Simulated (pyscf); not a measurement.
**Four-centre exchange: `[Cl][In]` [singlet] + `[SH2]` → `[SH][In]` [singlet] + `[ClH]`**

Gas phase, singlet surface, charge 0. Bonds broken: In1–Cl2, S3–H4. Bonds formed: In1–S3, Cl2–H4. Single points on ωB97X-D3(BJ)/def2-SVP structures (PySCF, gas phase). Correlated levels are frozen-core, on RHF or UHF. ΔMP2 is the change of the MP2 total energy from the triple- to the quadruple-zeta basis.

Transition state (Å):

```xyz
5

In     1.0252     1.7975     0.3417
Cl     0.0142     0.9261    -2.2345
S     -0.3139    -0.5072     0.5896
H     -0.3000     0.0549    -1.1335
H      0.8132    -1.2388     0.4674
```

One imaginary mode, 228i cm⁻¹; descent along it reached the two sides named, in the forms told below.

| bond | change | reactant side (Å) | saddle | product side |
|---|---|---|---|---|
| In1–Cl2 | breaks | 2.464 | 2.9 | 3.2 |
| S3–H4 | breaks | 1.352 | 1.813 | 2.152 |
| In1–S3 | forms | 3.2 | 2.7 | 2.579 |
| Cl2–H4 | forms | 2.511 | 1.439 | 1.331 |

Electronic energies relative to the separated reactants (kcal/mol):

```
level                             barrier  reaction energy  reverse barrier
--------------------------------  -------  ---------------  ---------------
ωB97X-D3(BJ)/def2-TZVP                7.6            +15.2             -7.5
PBE/def2-TZVP                         4.2            +15.2            -11.0
r²SCAN/def2-TZVP                      5.5            +16.0            -10.6
B3LYP-D3(BJ)/def2-TZVP                7.3            +16.3             -9.0
PBE0-D3(BJ)/def2-TZVP                 5.5            +15.4             -9.9
M06-2X/def2-TZVP                      9.2            +16.9             -7.7
ωB97M-D3(BJ)/def2-TZVP               10.8            +16.4             -5.7
HF/def2-TZVP                         25.5            +18.9              6.5
MP2/def2-QZVPP                        7.1            +15.1             -8.0
CCSD/def2-TZVPP                      13.7            +15.5             -1.8
CCSD(T)/def2-TZVPP                   11.0            +14.9             -3.8
CCSD(T)/def2-TZVPP + ΔMP2(QZVPP)     10.0            +15.2             -5.2
```

With CCSD(T)/def2-TZVPP + ΔMP2(QZVPP) energies and thermal terms (ideal gas, 1 atm, RRHO with modes under 100 cm⁻¹ raised to 100, one conformer, R ln 2 for rigid chiral ones), in kcal/mol:

| T (K) | ΔH‡ | ΔG‡ | ΔH | ΔG |
|---|---|---|---|---|
| 298 | 8.4 | 17.8 | +14.6 | +14.2 |
| 600 | 8.7 | 27.3 | +14.9 | +13.6 |
| 900 | 9.2 | 36.5 | +15.0 | +12.9 |
| 1200 | 9.7 | 45.6 | +15.1 | +12.2 |

On the reactant side the descent ends in a bound adduct, 8.3 kcal/mol under the separated species and 16.0 kcal/mol under the saddle at ωB97X-D3(BJ)/def2-TZVP. On the product side the descent ends in a bound adduct, 8.9 kcal/mol under the separated species and 1.4 kcal/mol under the saddle at ωB97X-D3(BJ)/def2-TZVP. At every level in the table but HF the saddle lies under the separated products, which points to a path from their complex (located at ωB97X-D3(BJ) alone), and parting the products costs more than the saddle. The negative reverse barriers are therefore counted from the separated products, not from their complex. This is the saddle that the search found; another between the same sides may lie lower. The CCSD(T) − MP2 part came from the unnamed code, without density fitting, on the same reference. The frozen core leaves the outer d or s,p core shells of the metals and heavy elements correlated in the MP2 and CC values, and def2-TZVPP describes them poorly, which can shift differences by a few kcal/mol. Elements past Kr carry the def2 core potentials, without spin-orbit coupling.
